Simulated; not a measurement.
Reactions of C₂H₄O₂S, SMILES `SC1OCO1`.

Calculated with an electronic-structure code (gas phase, PBE0-D4/def2-TZVP geometries, no zero-point term in ΔE). CBS: MP2 limit from def2 TZ/QZ plus the TZ coupled-cluster correction, frozen cores. This one scheme is used for every species, atoms too. No spin–orbit coupling; open shells (•) take unrestricted orbitals. Spin–orbit coupling would lower the free atoms: a little for C, O, S. One conformer a species, not always the lowest.

(1) Order these by ΔE at CCSD(T)/CBS, lowest first. (Best estimate.)
A. `SC1OCO1` → `O=CC(O)S`
B. `SC1OCO1` + H₂ → `C1OCO1` + H₂S
C. `SC1OCO1` → `O=S1(=O)CC1`
D. `SC1OCO1` → 2 C• + 4 H• + 2 O• + S•
E. `SC1OCO1` → `O=C(O)CS`
F. `SC1OCO1` + H–F → `FC1OCO1` + H₂S
G. `SC1OCO1` → `O=COCS`

Largest T1 diagnostic: 0.016, for `O=S1(=O)CC1`.

Answers

(1) E (-2.02 eV), G (-1.37 eV), A (-1.08 eV), B (-0.54 eV), F (-0.20 eV), C (+0.34 eV), D (+35.14 eV).

Wall-clock times of runs on species here: PBE0-D4/def2-TZVP vibrational analysis (10 runs), 0.15 s to 3 min each. They ran on 2 threads of various AMD EPYC, Arm Neoverse and Intel Xeon processors (where recorded), plus one NVIDIA H100 GPU for one of the runs. Some shared hosts and GPUs; development build.
